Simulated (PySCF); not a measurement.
Isomers of C4H5O (doublet state). Computed, not measured: PBE0-D3(BJ)/def2-SVP geometry optimisation, gas phase in PySCF 2.14.0. Energies are electronic, without zero-point or thermal terms, for one conformer each. No frequencies were run at this level. Point groups hold within 0.08 Å. The open-shell SCF solutions weren't tested for stability.

Question: Rank from lowest to highest electronic energy at this level (kcal/mol).
A. `O=C1[CH]CC1` [radical]
B. `[C:1]#[C:2][CH2:3][CH2:4][OH:5]` (doublet state) with C2–C3–C4–O5 -178°, C3–C4–O5–H -70°

Answer: A (0.0), B (78.7).

As drawn, the lower has a four-membered ring, which the higher lacks; the higher has an O–H bond, which the lower lacks.

```tsv
SMILES	E (Eh)	E rel (kcal/mol)	dipole (D)	point group	A, B, C (MHz)	⟨S²⟩
O=C1[CH]CC1	-230.14744	0.0	3.22	Cs	12251, 4890, 3657	0.765
[C]#CCCO	-230.02201	78.7	1.58	–	26439, 2417, 2292	0.789
```

Time and hardware: of two timed runs behind this (PBE0-D3(BJ)/def2-SVP geometry optimisation; inputs of 10 atoms), the shorter took 35 s of wall time and the longer 45 s, on one thread (processor not recorded).
